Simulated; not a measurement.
The same path of C3H3N (7 atoms, charge 0, multiplicity 1) was run twice with different band settings. Lost on the way: C3–H7. Made: C1–H7, C3–N4.

Computed with RKS B3LYP-D4/def2-SVP.

Relaxed end points:

```xyz
7
Properties=species:S:1:pos:R:3
C -1.140 -0.688 0.452
C 0.209 -0.210 0.384
C 0.655 0.593 -0.592
N -2.230 -1.083 0.522
H 0.873 -0.542 1.189
H 1.694 0.930 -0.602
H 0.001 0.932 -1.400
```

```xyz
7
Properties=species:S:1:pos:R:3
C -0.897 -0.376 0.109
C 0.329 -0.342 0.637
C 0.652 0.578 -0.574
N -0.523 0.549 -1.084
H 0.838 -0.766 1.504
H 1.534 1.114 -0.951
H -1.871 -0.825 0.313
```

Common settings: movable images 5; climbing image yes; optimiser quadratic models (default); start path through a guess of the saddle point; force threshold 0.05 eV/Å; iteration limit 60; end points relaxed.

| run | spring |
| --- | --- |
| 1 | 5.0 eV/Å² |
| 2 | 50.0 eV/Å² |

What does each run give, and how far can it be trusted?

Run 1: converged after 41 iterations, highest image 5.462 eV above the first end. The profile has 2 maxima (images 3, 5) with wells between them (image 4): this band takes more than one step, which may be the mechanism or a detour left from its start path. Neighbouring images differ by up to 2.5 eV, so the band resolves the path poorly. A vibrational analysis at the climbing image gives one clearly imaginary mode, 1327i cm⁻¹: a first-order saddle point.
Run 2: converged after 48 iterations, highest image 5.462 eV above the first end. The profile has 2 maxima (images 2, 4) with wells between them (image 3): this band takes more than one step, which may be the mechanism or a detour left from its start path. Neighbouring images differ by up to 3.9 eV, so the band resolves the path poorly. Another band between the same ends (5 images) ends at a top of the same energy, where a vibrational analysis finds 1 clearly imaginary mode.
The orbitals stay closed-shell, which can raise the energy where a bond breaks towards radicals; this wasn't checked here.

Wall times: B3LYP-D4/def2-SVP relaxation (2 runs, 7 atoms), 29 to 35 s each; B3LYP-D4/def2-SVP vibrational analysis, 46 s; B3LYP-D4/def2-SVP path search (2 runs, 7 atoms), 5 to 5.7 min each. They ran on one thread of Intel Xeon Platinum 8488C (Sapphire Rapids). Launch command: `dft run input.yaml --threads 1 --pin off --max-ram 2048MiB --backend cpu --events-out ev --progress --plain --runs-dir out`. This isn't a like-for-like benchmark. The hosts were shared with other jobs. The program was a development build.
